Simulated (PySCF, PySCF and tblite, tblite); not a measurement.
# piperazine (C₄H₁₀N₂): a scan of pyramidal angle, part 2 of 4

PySCF and tblite. Atoms count from 0. The steps go on from the part before.

### Step 9. Shieldings, coordinate held at -26.2: PBE0/pcSseg-1

What the job is given:

```
{"job": {"kind": "nmr", "xc": "PBE0", "basis": "pcSseg-1", "every": 1, "pop": false}, "charge": 0, "multiplicity": 1}
C      1.256966     0.690591     0.108431
C      1.150704    -0.820611    -0.171839
N     -0.082265    -1.367209     0.345085
C     -1.257380    -0.657320    -0.103667
C     -1.142981     0.853067     0.177585
N      0.086043     1.416891    -0.365162
H      2.143215     1.113790    -0.369188
H      1.330056     0.860248     1.187671
H      1.153181    -0.985885    -1.256608
H      1.993142    -1.358980     0.264937
H     -0.069916    -1.594850     1.327651
H     -2.138744    -1.079220     0.381560
H     -1.342750    -0.815862    -1.186119
H     -1.990117     1.394247    -0.249253
H     -1.130204     1.025785     1.258811
H      0.053245     1.360806    -1.380274
```

The log of the run:

```text
coarse grid: 12672 points
cycle   1  E = -267.5057858640  dE =  7.222e-01  |g| = 3.857e-01  |ddm| = 3.433e+00
cycle   2  E = -267.5016736830  dE =  4.112e-03  |g| = 4.315e-01  |ddm| = 8.915e-01
cycle   3  E = -267.5430970849  dE = -4.142e-02  |g| = 6.585e-02  |ddm| = 4.767e-01
cycle   4  E = -267.5438895729  dE = -7.925e-04  |g| = 1.444e-02  |ddm| = 5.704e-02
cycle   5  E = -267.5439234959  dE = -3.392e-05  |g| = 7.662e-03  |ddm| = 1.533e-02
cycle   6  E = -267.5439360983  dE = -1.260e-05  |g| = 4.957e-04  |ddm| = 5.830e-03
cycle   7  E = -267.5439361555  dE = -5.720e-08  |g| = 9.269e-05  |ddm| = 5.616e-04
final grid: 120536 points
cycle   8  E = -267.5773818625  dE = -3.944e-05  |g| = 8.141e-03  |ddm| = 2.901e-02
cycle   9  E = -267.5773753574  dE =  6.505e-06  |g| = 9.813e-03  |ddm| = 1.747e-02
cycle  10  E = -267.5773984230  dE = -2.307e-05  |g| = 6.173e-04  |ddm| = 9.123e-03
cycle  11  E = -267.5773984915  dE = -6.847e-08  |g| = 2.287e-04  |ddm| = 6.464e-04
cycle  12  E = -267.5773985015  dE = -9.963e-09  |g| = 5.324e-05  |ddm| = 1.813e-04
cycle  13  E = -267.5773985020  dE = -5.742e-10  |g| = 3.045e-06  |ddm| = 5.466e-05
converged SCF energy = -267.5773985020

GIAO shielding tensors (ppm)
atom      isotropic    diamagn.    paramagn.     s11        s22        s33       span
  0 C      133.594     245.687    -112.093    123.501    134.683    142.599     19.098
  1 C      134.416     245.552    -111.136    121.403    136.836    145.009     23.606
  2 N      225.752     320.834     -95.082    189.728    222.887    264.642     74.914
  3 C      134.397     245.561    -111.165    121.391    136.848    144.951     23.560
  4 C      133.575     245.688    -112.113    123.460    134.706    142.560     19.100
  5 N      211.401     318.977    -107.576    186.398    189.257    258.548     72.151
  6 H       28.996      29.572      -0.577     24.724     27.517     34.746     10.022
  7 H       29.174      30.309      -1.135     24.945     28.340     34.237      9.292
  8 H       29.009      30.243      -1.234     24.269     28.484     34.275     10.006
  9 H       28.872      29.559      -0.687     24.795     27.418     34.404      9.609
 10 H       31.132      33.549      -2.417     24.036     29.047     40.312     16.276
 11 H       28.872      29.563      -0.691     24.793     27.418     34.405      9.612
 12 H       29.010      30.246      -1.236     24.277     28.481     34.274      9.997
 13 H       28.994      29.573      -0.579     24.723     27.514     34.744     10.021
 14 H       29.175      30.312      -1.137     24.955     28.335     34.234      9.278
 15 H       31.481      33.177      -1.696     25.190     29.977     39.277     14.087
```

Run time: 23 s. Hardware: 1 thread of Arm Neoverse N1, shared host; peak memory 0.74 GiB.

In short: HOMO -5.41 eV, LUMO 1.53 eV; dipole 0.53 D.

### Step 10. Shieldings, coordinate held at 34.8: PBE0/pcSseg-1

What the job is given:

```
{"job": {"kind": "nmr", "xc": "PBE0", "basis": "pcSseg-1", "every": 1, "pop": false}, "charge": 0, "multiplicity": 1}
C      1.245324     0.744152     0.090733
C      1.142067    -0.779557    -0.049606
N     -0.065771    -1.220108     0.630853
C     -1.239813    -0.616179     0.020268
C     -1.126078     0.906755     0.160170
N      0.084186     1.429157    -0.448185
H      2.139243     1.112779    -0.416334
H      1.308670     0.996334     1.152304
H      1.134988    -1.043988    -1.124793
H      2.004114    -1.259781     0.418269
H     -0.136761    -2.232454     0.577876
H     -2.130390    -0.976387     0.539602
H     -1.331452    -0.874581    -1.052469
H     -1.989451     1.395608    -0.295429
H     -1.092668     1.161498     1.222385
H      0.044342     1.281314    -1.454636
```

The log of the run:

```text
coarse grid: 12672 points
cycle   1  E = -267.5091880052  dE =  7.226e-01  |g| = 3.859e-01  |ddm| = 3.438e+00
cycle   2  E = -267.5012345469  dE =  7.953e-03  |g| = 4.489e-01  |ddm| = 8.823e-01
cycle   3  E = -267.5467290952  dE = -4.549e-02  |g| = 6.228e-02  |ddm| = 4.864e-01
cycle   4  E = -267.5474240933  dE = -6.950e-04  |g| = 1.528e-02  |ddm| = 5.137e-02
cycle   5  E = -267.5474642840  dE = -4.019e-05  |g| = 7.220e-03  |ddm| = 1.604e-02
cycle   6  E = -267.5474751628  dE = -1.088e-05  |g| = 7.796e-04  |ddm| = 5.530e-03
cycle   7  E = -267.5474753088  dE = -1.460e-07  |g| = 1.558e-04  |ddm| = 1.066e-03
final grid: 120536 points
cycle   8  E = -267.5807842702  dE = -3.603e-05  |g| = 8.398e-03  |ddm| = 2.581e-02
cycle   9  E = -267.5807754761  dE =  8.794e-06  |g| = 1.052e-02  |ddm| = 1.766e-02
cycle  10  E = -267.5808018574  dE = -2.638e-05  |g| = 6.688e-04  |ddm| = 9.559e-03
cycle  11  E = -267.5808019368  dE = -7.935e-08  |g| = 2.530e-04  |ddm| = 6.479e-04
cycle  12  E = -267.5808019492  dE = -1.239e-08  |g| = 4.848e-05  |ddm| = 2.011e-04
cycle  13  E = -267.5808019497  dE = -4.893e-10  |g| = 2.846e-06  |ddm| = 5.055e-05
converged SCF energy = -267.5808019497

GIAO shielding tensors (ppm)
atom      isotropic    diamagn.    paramagn.     s11        s22        s33       span
  0 C      135.188     243.935    -108.747    124.227    132.576    148.762     24.535
  1 C      131.861     247.564    -115.703    113.513    139.757    142.313     28.800
  2 N      208.017     318.180    -110.163    182.842    199.068    242.142     59.300
  3 C      131.865     247.563    -115.698    113.520    139.760    142.315     28.795
  4 C      135.208     243.935    -108.727    124.255    132.579    148.790     24.535
  5 N      210.313     318.963    -108.650    186.069    188.063    256.807     70.739
  6 H       28.899      29.017      -0.118     24.154     27.526     35.017     10.863
  7 H       28.759      29.276      -0.517     24.521     27.606     34.150      9.629
  8 H       29.208      30.931      -1.723     24.928     28.188     34.508      9.580
  9 H       28.862      29.749      -0.887     25.228     27.036     34.323      9.095
 10 H       30.807      31.997      -1.190     22.179     29.045     41.195     19.016
 11 H       28.862      29.747      -0.885     25.226     27.037     34.323      9.097
 12 H       29.209      30.932      -1.723     24.927     28.190     34.509      9.582
 13 H       28.902      29.019      -0.117     24.157     27.528     35.021     10.863
 14 H       28.762      29.277      -0.516     24.522     27.609     34.154      9.632
 15 H       31.659      32.945      -1.286     25.495     29.992     39.490     13.994
```

Wall time 23 s (1 thread of Arm Neoverse N1, shared host); peak memory 0.74 GiB.

Key values: HOMO -6.09 eV, LUMO 1.37 eV; dipole 1.96 D.

### Step 11. Shieldings, coordinate held at 13.6: PBE0/pcSseg-1

What the job is given:

```
{"job": {"kind": "nmr", "xc": "PBE0", "basis": "pcSseg-1", "every": 1, "pop": false}, "charge": 0, "multiplicity": 1}
C      1.249037     0.737063     0.090238
C      1.168983    -0.786434    -0.095182
N     -0.072008    -1.253969     0.452878
C     -1.269127    -0.621100    -0.021832
C     -1.131308     0.898326     0.162135
N      0.082555     1.420207    -0.441269
H      2.140442     1.132898    -0.401510
H      1.301933     0.967382     1.157535
H      1.256704    -1.015851    -1.178596
H      1.997046    -1.273950     0.421454
H     -0.122709    -2.175448     0.841864
H     -2.123022    -0.994876     0.545159
H     -1.451035    -0.832213    -1.097117
H     -1.989053     1.412883    -0.276493
H     -1.088435     1.128677     1.229840
H      0.042235     1.272148    -1.447556
```

The log of the run:

```text
coarse grid: 12672 points
cycle   1  E = -267.5042067118  dE =  7.535e-01  |g| = 3.880e-01  |ddm| = 3.449e+00
cycle   2  E = -267.4937375221  dE =  1.047e-02  |g| = 4.647e-01  |ddm| = 8.918e-01
cycle   3  E = -267.5421399659  dE = -4.840e-02  |g| = 5.575e-02  |ddm| = 5.010e-01
cycle   4  E = -267.5426955322  dE = -5.556e-04  |g| = 1.477e-02  |ddm| = 5.040e-02
cycle   5  E = -267.5427336455  dE = -3.811e-05  |g| = 6.983e-03  |ddm| = 1.569e-02
cycle   6  E = -267.5427438665  dE = -1.022e-05  |g| = 6.025e-04  |ddm| = 5.250e-03
cycle   7  E = -267.5427439517  dE = -8.521e-08  |g| = 1.441e-04  |ddm| = 8.389e-04
final grid: 120536 points
cycle   8  E = -267.5759270155  dE = -3.487e-05  |g| = 8.383e-03  |ddm| = 2.696e-02
cycle   9  E = -267.5759181453  dE =  8.870e-06  |g| = 1.054e-02  |ddm| = 1.810e-02
cycle  10  E = -267.5759444688  dE = -2.632e-05  |g| = 6.554e-04  |ddm| = 9.781e-03
cycle  11  E = -267.5759445456  dE = -7.682e-08  |g| = 2.460e-04  |ddm| = 6.537e-04
cycle  12  E = -267.5759445573  dE = -1.169e-08  |g| = 4.376e-05  |ddm| = 1.964e-04
cycle  13  E = -267.5759445577  dE = -3.909e-10  |g| = 3.418e-06  |ddm| = 4.868e-05
converged SCF energy = -267.5759445577

GIAO shielding tensors (ppm)
atom      isotropic    diamagn.    paramagn.     s11        s22        s33       span
  0 C      134.208     244.140    -109.932    125.788    133.317    143.518     17.730
  1 C      136.680     245.257    -108.578    120.805    141.986    147.248     26.443
  2 N      232.643     322.711     -90.068    194.507    237.303    266.119     71.613
  3 C      136.681     245.264    -108.583    120.823    141.979    147.241     26.418
  4 C      134.221     244.132    -109.911    125.795    133.350    143.520     17.725
  5 N      213.017     318.916    -105.899    186.924    190.630    261.498     74.574
  6 H       28.965      29.085      -0.119     24.313     27.499     35.084     10.772
  7 H       28.866      29.519      -0.653     24.510     27.810     34.277      9.767
  8 H       28.829      29.889      -1.060     23.785     27.938     34.765     10.981
  9 H       28.956      29.486      -0.530     25.315     27.166     34.388      9.073
 10 H       30.764      33.104      -2.340     21.852     28.398     42.042     20.191
 11 H       28.956      29.485      -0.529     25.314     27.166     34.388      9.074
 12 H       28.831      29.892      -1.061     23.788     27.938     34.765     10.977
 13 H       28.967      29.084      -0.117     24.312     27.502     35.088     10.776
 14 H       28.867      29.518      -0.651     24.513     27.811     34.278      9.766
 15 H       31.664      32.909      -1.245     25.530     29.896     39.565     14.034
```

It took 23 s on 1 thread of Arm Neoverse N1, shared host; peak memory 0.74 GiB.

Key values: HOMO -5.55 eV, LUMO 1.48 eV; dipole 1.69 D.

### Step 12. Shieldings, coordinate held at -13.6: PBE0/pcSseg-1

What the job is given:

```
{"job": {"kind": "nmr", "xc": "PBE0", "basis": "pcSseg-1", "every": 1, "pop": false}, "charge": 0, "multiplicity": 1}
C      1.257215     0.710037     0.101098
C      1.158129    -0.807608    -0.150780
N     -0.079043    -1.321919     0.365996
C     -1.264006    -0.643005    -0.077986
C     -1.141629     0.873016     0.173414
N      0.084540     1.419400    -0.391299
H      2.141845     1.127758    -0.384202
H      1.325348     0.899635     1.176733
H      1.186485    -0.987828    -1.237086
H      1.995546    -1.333090     0.308452
H     -0.088716    -1.841442     1.220153
H     -2.135963    -1.052295     0.432464
H     -1.381383    -0.813313    -1.159970
H     -1.989029     1.408585    -0.259742
H     -1.118951     1.065548     1.250497
H      0.047867     1.326866    -1.404025
```

The log of the run:

```text
coarse grid: 12672 points
cycle   1  E = -267.5013734865  dE =  7.429e-01  |g| = 3.886e-01  |ddm| = 3.444e+00
cycle   2  E = -267.4936208726  dE =  7.753e-03  |g| = 4.531e-01  |ddm| = 9.112e-01
cycle   3  E = -267.5394039767  dE = -4.578e-02  |g| = 6.008e-02  |ddm| = 5.017e-01
cycle   4  E = -267.5400580383  dE = -6.541e-04  |g| = 1.459e-02  |ddm| = 5.478e-02
cycle   5  E = -267.5400938864  dE = -3.585e-05  |g| = 7.421e-03  |ddm| = 1.539e-02
cycle   6  E = -267.5401056063  dE = -1.172e-05  |g| = 4.952e-04  |ddm| = 5.672e-03
cycle   7  E = -267.5401056623  dE = -5.593e-08  |g| = 1.086e-04  |ddm| = 5.895e-04
final grid: 120536 points
cycle   8  E = -267.5735839554  dE = -3.695e-05  |g| = 8.270e-03  |ddm| = 2.860e-02
cycle   9  E = -267.5735764661  dE =  7.489e-06  |g| = 1.015e-02  |ddm| = 1.823e-02
cycle  10  E = -267.5736009433  dE = -2.448e-05  |g| = 6.552e-04  |ddm| = 9.606e-03
cycle  11  E = -267.5736010205  dE = -7.726e-08  |g| = 2.405e-04  |ddm| = 6.778e-04
cycle  12  E = -267.5736010317  dE = -1.114e-08  |g| = 4.746e-05  |ddm| = 1.894e-04
cycle  13  E = -267.5736010321  dE = -4.588e-10  |g| = 3.118e-06  |ddm| = 5.358e-05
converged SCF energy = -267.5736010321

GIAO shielding tensors (ppm)
atom      isotropic    diamagn.    paramagn.     s11        s22        s33       span
  0 C      133.657     245.030    -111.373    125.063    135.062    140.846     15.783
  1 C      135.821     244.893    -109.072    120.752    139.478    147.232     26.480
  2 N      240.451     322.855     -82.404    193.158    256.592    271.602     78.443
  3 C      135.815     244.899    -109.085    120.743    139.471    147.230     26.486
  4 C      133.652     245.021    -111.369    125.052    135.068    140.835     15.783
  5 N      211.926     318.718    -106.791    186.177    190.274    259.329     73.152
  6 H       29.063      29.427      -0.364     24.652     27.566     34.971     10.320
  7 H       29.112      29.991      -0.879     24.833     28.229     34.275      9.443
  8 H       28.852      29.932      -1.080     23.589     28.483     34.486     10.897
  9 H       28.904      29.497      -0.593     25.041     27.390     34.280      9.239
 10 H       30.737      33.749      -3.013     23.026     27.930     41.255     18.229
 11 H       28.903      29.496      -0.593     25.042     27.388     34.279      9.237
 12 H       28.851      29.932      -1.080     23.590     28.480     34.484     10.894
 13 H       29.063      29.426      -0.363     24.650     27.567     34.971     10.321
 14 H       29.111      29.988      -0.877     24.832     28.228     34.274      9.442
 15 H       31.511      33.029      -1.519     25.337     29.895     39.301     13.964
```

Wall time 22 s (1 thread of Arm Neoverse N1, shared host); peak memory 0.74 GiB.

In short: HOMO -5.29 eV, LUMO 1.53 eV; dipole 1.12 D.

### Step 13. Shieldings, coordinate held at -35.2: PBE0/pcSseg-1

What the job is given:

```
{"job": {"kind": "nmr", "xc": "PBE0", "basis": "pcSseg-1", "every": 1, "pop": false}, "charge": 0, "multiplicity": 1}
C      1.250856     0.672672     0.114902
C      1.141654    -0.831406    -0.184728
N     -0.084406    -1.410887     0.344248
C     -1.248369    -0.668765    -0.118310
C     -1.139306     0.835080     0.183909
N      0.086339     1.413936    -0.346767
H      2.140130     1.095164    -0.356759
H      1.328111     0.825812     1.197170
H      1.135110    -0.989547    -1.269110
H      1.991794    -1.371337     0.237714
H     -0.054051    -1.381138     1.360521
H     -2.139538    -1.092693     0.349244
H     -1.321125    -0.818074    -1.201473
H     -1.989986     1.375125    -0.237257
H     -1.132677     0.992608     1.268298
H      0.053737     1.381781    -1.362853
```

The log of the run:

```text
coarse grid: 12672 points
cycle   1  E = -267.5080600030  dE =  7.079e-01  |g| = 3.807e-01  |ddm| = 3.421e+00
cycle   2  E = -267.5068956735  dE =  1.164e-03  |g| = 4.107e-01  |ddm| = 8.511e-01
cycle   3  E = -267.5443394438  dE = -3.744e-02  |g| = 6.926e-02  |ddm| = 4.463e-01
cycle   4  E = -267.5452218297  dE = -8.824e-04  |g| = 1.450e-02  |ddm| = 5.776e-02
cycle   5  E = -267.5452555768  dE = -3.375e-05  |g| = 7.778e-03  |ddm| = 1.537e-02
cycle   6  E = -267.5452686349  dE = -1.306e-05  |g| = 5.113e-04  |ddm| = 5.875e-03
cycle   7  E = -267.5452686973  dE = -6.232e-08  |g| = 6.147e-05  |ddm| = 5.693e-04
final grid: 120536 points
cycle   8  E = -267.5789813253  dE = -4.293e-05  |g| = 8.312e-03  |ddm| = 3.057e-02
cycle   9  E = -267.5789750472  dE =  6.278e-06  |g| = 9.897e-03  |ddm| = 1.727e-02
cycle  10  E = -267.5789985773  dE = -2.353e-05  |g| = 6.222e-04  |ddm| = 9.059e-03
cycle  11  E = -267.5789986474  dE = -7.011e-08  |g| = 2.171e-04  |ddm| = 6.472e-04
cycle  12  E = -267.5789986562  dE = -8.827e-09  |g| = 6.089e-05  |ddm| = 1.793e-04
cycle  13  E = -267.5789986570  dE = -7.369e-10  |g| = 1.900e-06  |ddm| = 5.209e-05
converged SCF energy = -267.5789986570

GIAO shielding tensors (ppm)
atom      isotropic    diamagn.    paramagn.     s11        s22        s33       span
  0 C      133.056     246.212    -113.156    121.712    133.654    143.801     22.089
  1 C      132.970     246.228    -113.258    121.634    133.565    143.711     22.078
  2 N      210.779     319.318    -108.539    186.453    188.054    257.830     71.377
  3 C      132.892     246.232    -113.340    121.528    133.593    143.556     22.028
  4 C      132.990     246.250    -113.260    121.685    133.586    143.699     22.014
  5 N      210.752     319.315    -108.563    186.413    187.834    258.009     71.596
  6 H       28.892      29.659      -0.767     24.689     27.453     34.535      9.847
  7 H       29.167      30.491      -1.324     24.962     28.367     34.172      9.211
  8 H       29.159      30.493      -1.333     24.956     28.361     34.161      9.205
  9 H       28.882      29.655      -0.773     24.690     27.436     34.519      9.829
 10 H       31.471      33.287      -1.816     25.138     30.006     39.271     14.132
 11 H       28.877      29.660      -0.783     24.675     27.439     34.516      9.841
 12 H       29.170      30.514      -1.344     24.978     28.370     34.160      9.182
 13 H       28.888      29.664      -0.776     24.700     27.435     34.529      9.830
 14 H       29.169      30.499      -1.330     24.989     28.350     34.167      9.178
 15 H       31.477      33.287      -1.810     25.146     30.016     39.269     14.123
```

Run time: 23 s. Hardware: 1 thread of Arm Neoverse N1, shared host; peak memory 0.74 GiB.

Key values: HOMO -5.59 eV, LUMO 1.50 eV; dipole 0.00 D.

(Part 2 of 4 ends here.)
